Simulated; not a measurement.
in.yaml

```yaml
crystal:
  periodic: [false, false, false]
  atoms:
    - {symbol: B, position_ang: [0.000000, 0.000000, 2.667925]}
    - {symbol: Al, position_ang: [0.000000, 0.000000, -0.908519]}
    - {symbol: H, position_ang: [0.000000, -2.427482, -2.147791]}
    - {symbol: H, position_ang: [0.000000, 2.427482, -2.147791]}
basis:
  gaussian: {orbitals: def2-SVP, point_charges: [{charge: 0.50, position_ang: [3.712, -0.964, -0.908]}]}
magnetization: {spin_polarized: true, initial_magnetization: 2}
correlation: {method: bccd_t, electrons: outside_noble_gas}
accuracy: high
output: {forces: true}
```

```sh
$ dft run in.yaml --threads 1 --pin off --events-out ev --progress --plain --max-ram 2393MiB
```

Output:

```
759 factors; integrals over basis functions are off by at most 1.9e-8 eV
mean field evaluation 1: about -7270.7059 eV, gradient 8.4e0 eV
mean field evaluation 2: about -7270.7077 eV, gradient 8.4e0 eV
mean field evaluation 4: about -7273.3402 eV, gradient 3.0e0 eV
mean field evaluation 8: about -7273.8540 eV, gradient 2.3e-1 eV
mean field evaluation 16: about -7273.8607 eV, gradient 8.6e-6 eV
mean field evaluation 32: about -7273.8587 eV, gradient 6.1e-2 eV
mean field evaluation 64: about -7273.3366 eV, gradient 3.0e0 eV
mean field evaluation 96: about -7273.8601 eV, gradient 8.7e-2 eV
mean field evaluation 128: about -7273.8333 eV, gradient 1.2e-1 eV
mean field evaluation 160: about -7273.8281 eV, gradient 7.6e-2 eV
...
cycle 290  -3.42544047 eV  change    9.8e-5 eV  update   1.6e-4
cycle 291  -3.42583470 eV  change   -3.9e-4 eV  update   1.6e-4
cycle 292  -3.42586070 eV  change   -2.6e-5 eV  update   2.1e-4
cycle 293  -3.42582385 eV  change    3.7e-5 eV  update   2.2e-4
cycle 294  -3.42594086 eV  change   -1.2e-4 eV  update   2.0e-4
cycle 295  -3.42602703 eV  change   -8.6e-5 eV  update   2.3e-4
cycle 296  -3.42609931 eV  change   -7.2e-5 eV  update   2.5e-4
cycle 297  -3.42630321 eV  change   -2.0e-4 eV  update   2.5e-4
cycle 298  -3.42615103 eV  change    1.5e-4 eV  update   2.8e-4
cycle 299  -3.42585880 eV  change    2.9e-4 eV  update   2.2e-4
Error: not converged in 300 cycles: update norm 1.536e-4, energy change -4.014e-4 eV, smallest ratio of the change in the update to the step in singles and doubles: 1.0e-3
```

The run gave no result to rely on (not converged).

Ran on 1 thread of Intel Xeon Platinum 8488C, shared host: 47 s wall, 0.21 GiB peak host memory.
